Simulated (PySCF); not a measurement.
Gas-phase reaction: 2 vinylsilane + C₄H₈ (1-butene) → 2 CH₃SiH₃ + 2 C₃H₄ (propyne)

Method: PySCF energies plus ideal-gas RRHO corrections (1 bar). † marks an energy on the PBE0/def2-TZVP geometry and frequencies; other levels use their own. MP2 and CCSD(T) freeze the core. 6-31G* has spherical d functions here. All species are closed-shell singlets. B3LYP is the form with VWN-RPA correlation. MP2 isn't extrapolated to the basis-set limit. CCSD(T) isn't extrapolated to the basis-set limit.

```csv
level,"ΔH°(298 K), kJ"
B3LYP/def2-TZVP†,___
BLYP/def2-TZVP†,___
CCSD(T)/def2-SVP†,___
HF/6-31G*,130
HF/def2-TZVP†,116
MP2/def2-TZVPP†,___
PBE/def2-TZVP†,133
LDA/def2-TZVP†,171
```

**Question.** What belongs in the gaps?

**Answer.** 
- B3LYP/def2-TZVP†, ΔH°(298 K), kJ: 118
- BLYP/def2-TZVP†, ΔH°(298 K), kJ: 104
- CCSD(T)/def2-SVP†, ΔH°(298 K), kJ: 145
- MP2/def2-TZVPP†, ΔH°(298 K), kJ: 113
